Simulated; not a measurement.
For Si (R-3, No. 148, 8 atoms in the primitive rhombohedral cell; a and c are those of the hexagonal cell, three times as large; start mp-571520; another form than the element's usual one), PBE-D4 (PAW) gives:

```
Property              Result
-------------------  -------
lattice parameter a  9.345 Å
c axis length        5.580 Å
```

**Question.** What does r²SCAN+rVV10 (PAW) give for the same quantities?

**Answer.** 
- lattice constant a: 9.414 Å (increases by 0.7 %)
- lattice parameter c: 5.650 Å (grows by 1.3 %)

Changes are worked out from the printed values.

Unless a cell is named, each level is at its own relaxed cell (PBE-D4 17.58, r²SCAN+rVV10 18.07 Å³/atom).

Caveats: a distance lies near a switch of the dispersion term, which can move the cell (PBE-D4); the relaxation could not lower the start's symmetry, so the cell can be a saddle point above a distorted one (PBE-D4, r²SCAN+rVV10). The program's density-functional and Hartree–Fock values are scalar-relativistic unless marked +SOC, with PAW data made under PBE.

A start named mp-… is a Materials Project structure, which need not be a measured phase.
